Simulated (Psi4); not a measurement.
# UMP2/cc-pVTZ run of NCO (nco radical)

Aim: the vertical doublet–quartet gap of NCO (nco radical) at UMP2/cc-pVTZ, from 2 runs. 

The calculation is run with Psi4 1.11.

### Step 1. The structure to begin with

NCO has 3 atoms, charge 0, and is taken as a doublet. As SMILES, `[N]=C=O`. The shape is that of a PBE0-D4/def2-TZVP optimisation.

Bond lengths: N1–C2 1.222 Å, C2–O3 1.171 Å. Angles: N1–C2–O3 180.0°.

### Step 2. The energy at UMP2/cc-pVTZ

The input, calc.dat:

```
memory 1.6 GB

molecule system {
  0 2
  N      0.968200     0.423100     0.579200
  C     -0.013800    -0.006000    -0.008300
  O     -0.954400    -0.417100    -0.571000
  units angstrom
  symmetry c1
}

set reference uhf
set puream true
set e_convergence 1e-09
set d_convergence 1e-08
set scf_type pk
set num_frozen_docc 3
set mp2_type conv
set maxiter 100

result, w = energy("mp2/cc-pVTZ", return_wfn=True)
```

Command:

```
$ psi4 -n 1 calc.dat calc.out
```

calc.out:

```text
[...]
  Running in c1 symmetry.
[...]
  Nuclear repulsion =   52.268880456139911
[...]
  Multiplicity = 2
[...]
  Nalpha       = 11
  Nbeta        = 10
[...]
    Number of basis functions: 90
[...]
   @UHF iter   1:  -167.12731937040982   -9.66025e-01   3.97213e-03 ADIIS/DIIS
[...]
   @UHF iter  18:  -167.19094954181000   -2.13163e-12   4.76098e-09 DIIS
[...]
   @S^2 Observed:                8.381805634E-01
[...]
    Orbital Energies [Eh]
    ---------------------
    Alpha Occupied:
       1A    -20.693793     2A    -15.647044     3A    -11.406964
       4A     -1.537323     5A     -1.293992     6A     -0.805144
       7A     -0.729072     8A     -0.696983     9A     -0.644252
      10A     -0.552632    11A     -0.493469
    Alpha Virtual:
      12A      0.189490    13A      0.193577    14A      0.213359
      15A      0.328363    16A      0.404924    17A      0.410240
      18A      0.550945    19A      0.586031    20A      0.614571
      21A      0.636714    22A      0.671194    23A      0.751687
      24A      0.751872    25A      0.858185    26A      0.877655
[...]
  @UHF Final Energy:  -167.19094954181000
   => Energetics <=
    Nuclear Repulsion Energy =             52.2688804561399110
    One-Electron Energy =                -330.8929385906224638
    Two-Electron Energy =                 111.4331085926725393
    Total Energy =                       -167.1909495418099993
  UHF NO Occupations:
  HONO-2 :    9  A 1.9958543
  HONO-1 :   10  A 1.9622340
[...]
 Multipole Moments:
 ------------------------------------------------------------------------------------
     Multipole            Electronic (a.u.)      Nuclear  (a.u.)        Total (a.u.)
 ------------------------------------------------------------------------------------
 L = 1.  Multiply by 2.5417464519 to convert [e a0] to [Debye]
 Dipole X            :          0.0000416           -0.0000003            0.0000413
 Dipole Y            :         -0.0000226            0.0000002           -0.0000224
 Dipole Z            :         -0.2967207           -0.0091017           -0.3058224
 Magnitude           :                                                    0.3058224
[...]
	SCS-MP2 Total Energy (a.u.)        :  -167.69593921130189
	SOS-MP2 Total Energy (a.u.)        :  -167.65011348085989
	SCSN-MP2 Total Energy (a.u.)       :  -167.43290939854370
[...]
	SOS-PI-MP2 Total Energy (a.u.)     :  -167.72664080403487
[...]
	MP2 Total Energy (a.u.)            :  -167.71106334901089
[...]
```

It took 8.4 s on 1 thread of AMD EPYC 7R43 (Zen 3), shared host; peak memory 0.47 GiB.

### Step 3. The quartet, same level

The input, cno.dat:

```
memory 1600 MB

molecule {
  0 4
  N      0.968200     0.423100     0.579200
  C     -0.013800    -0.006000    -0.008300
  O     -0.954400    -0.417100    -0.571000
  units angstrom
  symmetry c1
  no_reorient
  no_com
}

set {
  reference       uhf
  puream          true
  e_convergence   1e-09
  d_convergence   1e-08
  scf_type        pk
  num_frozen_docc 3
  mp2_type        conv
  maxiter         100
}

E, wfn = energy("mp2/cc-pVTZ", return_wfn=True)
```

Command:

```
$ psi4 -i cno.dat -o cno.out -n 1
```

cno.out:

```text
[...]
  Running in c1 symmetry.
[...]
  Nuclear repulsion =   52.268880456139925
[...]
  Multiplicity = 4
[...]
  Nalpha       = 12
  Nbeta        = 9
[...]
    Number of basis functions: 90
[...]
   @UHF iter   1:  -166.91291841023889   -7.51624e-01   3.09675e-03 DIIS/ADIIS
[...]
   @UHF iter  17:  -166.97519374556273   -7.44649e-12   6.09333e-09 DIIS
[...]
   @S^2 Observed:                3.853203472E+00
[...]
    Orbital Energies [Eh]
    ---------------------
    Alpha Occupied:
       1A    -20.674946     2A    -15.693076     3A    -11.310580
       4A     -1.516807     5A     -1.361195     6A     -0.800857
       7A     -0.773682     8A     -0.714916     9A     -0.694557
      10A     -0.647558    11A     -0.593371    12A     -0.228538
    Alpha Virtual:
      13A      0.178544    14A      0.199637    15A      0.327229
      16A      0.386379    17A      0.422138    18A      0.526803
      19A      0.571971    20A      0.591501    21A      0.598827
      22A      0.683691    23A      0.746942    24A      0.749003
      25A      0.856530    26A      0.866121    27A      1.084656
[...]
  @UHF Final Energy:  -166.97519374556273
   => Energetics <=
    Nuclear Repulsion Energy =             52.2688804561399252
    One-Electron Energy =                -330.9239410540700419
    Two-Electron Energy =                 111.6798668523673825
    Total Energy =                       -166.9751937455627342
  UHF NO Occupations:
  HONO-2 :   10  A 1.0000000
  HONO-1 :   11  A 1.0000000
[...]
 Multipole Moments:
 ------------------------------------------------------------------------------------
     Multipole            Electronic (a.u.)      Nuclear  (a.u.)        Total (a.u.)
 ------------------------------------------------------------------------------------
 L = 1.  Multiply by 2.5417464519 to convert [e a0] to [Debye]
 Dipole X            :          1.9573985           -1.7774764            0.1799221
 Dipole Y            :          0.8552633           -0.7768664            0.0783968
 Dipole Z            :          1.1723916           -1.0646717            0.1077199
 Magnitude           :                                                    0.2238785
[...]
	SCS-MP2 Total Energy (a.u.)        :  -167.43194761182457
	SOS-MP2 Total Energy (a.u.)        :  -167.38850582416089
	SCSN-MP2 Total Energy (a.u.)       :  -167.20456638442701
[...]
	SOS-PI-MP2 Total Energy (a.u.)     :  -167.45739117059392
[...]
	MP2 Total Energy (a.u.)            :  -167.44994584071893
[...]
```

Run time: 7.8 s. Hardware: 1 thread of AMD EPYC 7R43 (Zen 3), shared host; peak memory 0.47 GiB.

### Step 4. What came out

At UMP2/cc-pVTZ, 3 core orbitals frozen:

| quantity | value |
| --- | --- |
| doublet: total energy | -167.71106 Eh |
| doublet: HOMO energy (Hartree–Fock orbitals) (highest over α and β) | -12.30 eV |
| doublet: LUMO energy (Hartree–Fock orbitals) (lowest over α and β) | -0.37 eV |
| doublet: correlation energy (3 core orbitals frozen) | -520.1 mEh |
| doublet: ⟨S²⟩ of the reference determinant | 0.838 |
| quartet: total energy | -167.44995 Eh |
| quartet: HOMO energy (Hartree–Fock orbitals) (highest over α and β) | -6.22 eV |
| quartet: LUMO energy (Hartree–Fock orbitals) (lowest over α and β) | -0.32 eV |
| quartet: correlation energy (3 core orbitals frozen) | -474.8 mEh |
| quartet: ⟨S²⟩ of the reference determinant | 3.853 |
| vertical energy of the quartet above the doublet | 7.105 eV |

**Reading.** At this shape the quartet lies 7.11 eV (164 kcal/mol) above the doublet. ⟨S²⟩ (quartet) is 3.85 where a pure quartet has 3.75: the reference is spin-contaminated.
